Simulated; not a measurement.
Results of r²SCAN-D4 (PAW) for 1T (CdI2-type) CdI2.

Settings: plane-wave cutoff 560 eV, 12×12×6 k mesh (along the axes of the cell as run), Fermi–Dirac smearing 0.01 eV, scalar-relativistic PAW data made under PBE.

Response to compression and expansion:

Shape and atoms are relaxed at each volume.

| V (Å³/atom) | P (GPa) | direct gap at Γ (eV) | smallest gap on the k mesh (eV) | c (Å) |
|---|---|---|---|---|
| 35.178 | 0.72 | 3.223 | 2.788 | 6.807 |
| 35.910 | 0.32 | 3.226 | 2.813 | 6.891 |
| 36.643 | 0.01 | 3.202 | 2.823 | 6.982 |
| 37.376 | -0.25 | 3.175 | 2.830 | 7.078 |
| 38.109 | -0.44 | 3.157 | 2.840 | 7.182 |

The fundamental gap (2.82 eV at the equilibrium volume, with added k points) lies elsewhere than Γ–Γ.

Note: the bulk modulus comes from volumes at which shape and atoms were relaxed.

Spin–orbit coupling is not included; with these elements it can move the gap by several tenths of an eV or more.
